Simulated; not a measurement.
Reaction (substitution at a C–C bond): `C#CC#N` + `C=N` → `C=NC#N` + `C#C`

Computed with an electronic-structure code on PBE0-D4/def2-TZVP structures; ΔE is electronic, products minus reactants. CCSD(T)/CBS adds triple-zeta CCSD(T) − MP2 to the extrapolated MP2 energy (def2 sets, frozen cores). This one scheme is used for every species. Functionals use def2-TZVPP. B3LYP here is the variant with VWN-RPA as its local correlation; programs differ in this. HSE06 is defined as in plane-wave codes.

```json
{"level": "revPBE", "ΔE (kcal/mol)": "8.8"}
{"level": "BLYP", "ΔE (kcal/mol)": "9.0"}
{"level": "B3LYP", "ΔE (kcal/mol)": "8.3"}
{"level": "HSE06", "ΔE (kcal/mol)": "7.8"}
{"level": "MP2/def2-SVP", "ΔE (kcal/mol)": "9.7"}
{"level": "HF/def2-QZVPP", "ΔE (kcal/mol)": "5.2"}
{"level": "MP2/def2-QZVPP", "ΔE (kcal/mol)": "9.6"}
{"level": "MP2/CBS(def2)", "ΔE (kcal/mol)": "9.6"}
```

What does CCSD(T)/CBS give? (An estimate is asked.)

Computed: +8.1 kcal/mol. The listed levels differ from it by 0.7, 0.9, 0.2, -0.3, 1.6, -2.9, 1.5, 1.5 kcal/mol.

Largest T1 diagnostic among the species: 0.016.

From PBE to PBE0 (25 % exact exchange), in def2-TZVPP and without D4, ΔE moves by −0.8 kcal/mol. Leaving LDA and LC-ωPBE aside and taking each functional with its dispersion term where it has one, the values, not all of them listed here, spread over 3.0 kcal/mol, from ωB97X-V to B97M-V. LDA lies −1.1 kcal/mol from PBE without D4.

CCSD(T)/CBS has its own doubt, a few kJ/mol and more with outer-core shells, so smaller differences from it don't rank the levels.

Wall-clock times of runs on species here (4 to 6 atoms): CCSD(T)/def2-SVP single point (4 runs), 0.25 to 2.6 s each; wB97X-V/def2-TZVPP single point (4 runs), 0.85 to 7 s each; PBE0-D4/def2-TZVP relaxation (4 runs), 2.4 to 15 s each; PBE0-D4/def2-TZVP vibrational analysis (4 runs), 6 s to 1.9 min each. They ran on 2 threads of Arm Neoverse V2 (where recorded). Some hosts were shared, so the times are rough. The program was a development build.
